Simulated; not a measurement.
Job for the program: R-CCSD(T)/aug-cc-pVDZ on CH2O2 (SMILES O=CO) with ghost functions, monomers drawn apart or pushed together.

Input:
```yaml
crystal:
  periodic: [false, false, false]
  atoms:
    - {symbol: O, position_ang: [-0.07991239, -1.27537478, 4.45389286]}
    - {symbol: C, position_ang: [0.12892047, -0.26902660, 5.06902315]}
    - {symbol: O, position_ang: [0.32503851, 0.94292973, 4.52661982]}
    - {symbol: H, position_ang: [0.18890655, -0.19946247, 6.16265702]}
    - {symbol: H, position_ang: [0.26624794, 0.84901360, 3.56042343]}
basis:
  gaussian:
    orbitals: aug-cc-pVDZ
    ghost_atoms:
      - {symbol: H, position_ang: [0.01501223, 0.41293252, -0.44022360]}
      - {symbol: H, position_ang: [-0.07755115, -0.19628376, -0.01959170]}
magnetization: {spin_polarized: false}
correlation: {method: ccsd_t, electrons: outside_noble_gas}
scf: {lower_state_search: off}
```

Output:

```
WARN dft: RAYON_NUM_THREADS=1 ignored (pool sized by the plan → 1); use --threads N
Functional definition: HF
these checks for a lower state are left out or cut short: stability, starts, cluster_reference, orbital_swaps, neighbouring_geometries, increment
integrals: 0.14 GiB planned
1010 factors; integrals over basis functions are off by at most 9.4e-4 eV
mean field: 0.20 GiB planned
mean field evaluation 1: about -5134.4629 eV, gradient 3.9e1 eV
mean field evaluation 2: about -5134.4644 eV, gradient 3.9e1 eV
mean field evaluation 4: about -5137.3964 eV, gradient 3.4e0 eV
mean field evaluation 8: about -5137.4400 eV, gradient 4.2e-1 eV
mean field -5137.44169907 eV, -188.7975001578 hartree, gradient 2.9e-6 eV, S^2 0.000000; 0 other end points of the search recorded, 0 dependent functions left out
3 core orbitals not correlated
reference -5137.44169907 eV, -188.7975001578 hartree; 9, 9 occupied and 93, 93 virtual orbitals, 1010 factors
second order -14.37876942 eV of doubles, -0.00000000 eV of singles
coupled cluster: 0.53 GiB planned
cycle   1  -14.16734097 eV  change    2.1e-1 eV  update   1.0e-1
cycle   2  -14.56771998 eV  change   -4.0e-1 eV  update   3.1e-2
cycle   3  -14.67679883 eV  change   -1.1e-1 eV  update   1.7e-2
cycle   4  -14.66635499 eV  change    1.0e-2 eV  update   4.0e-3
cycle   5  -14.66413475 eV  change    2.2e-3 eV  update   1.7e-3
cycle   6  -14.66491353 eV  change   -7.8e-4 eV  update   5.1e-4
cycle   7  -14.66477199 eV  change    1.4e-4 eV  update   2.0e-4
cycle   8  -14.66462728 eV  change    1.4e-4 eV  update   6.9e-5
cycle   9  -14.66464094 eV  change   -1.4e-5 eV  update   2.8e-5
cycle  10  -14.66465076 eV  change   -9.8e-6 eV  update   1.1e-5
perturbative correction -0.51620807 eV, -0.0189702966 hartree
Total energy: -5152.62255790 eV, -189.3553864298 hartree
Checks for a lower state left out: stability, starts, cluster_reference, orbital_swaps, neighbouring_geometries, increment
```

Self-consistency was reached.

Cost: very roughly 4 core-seconds.
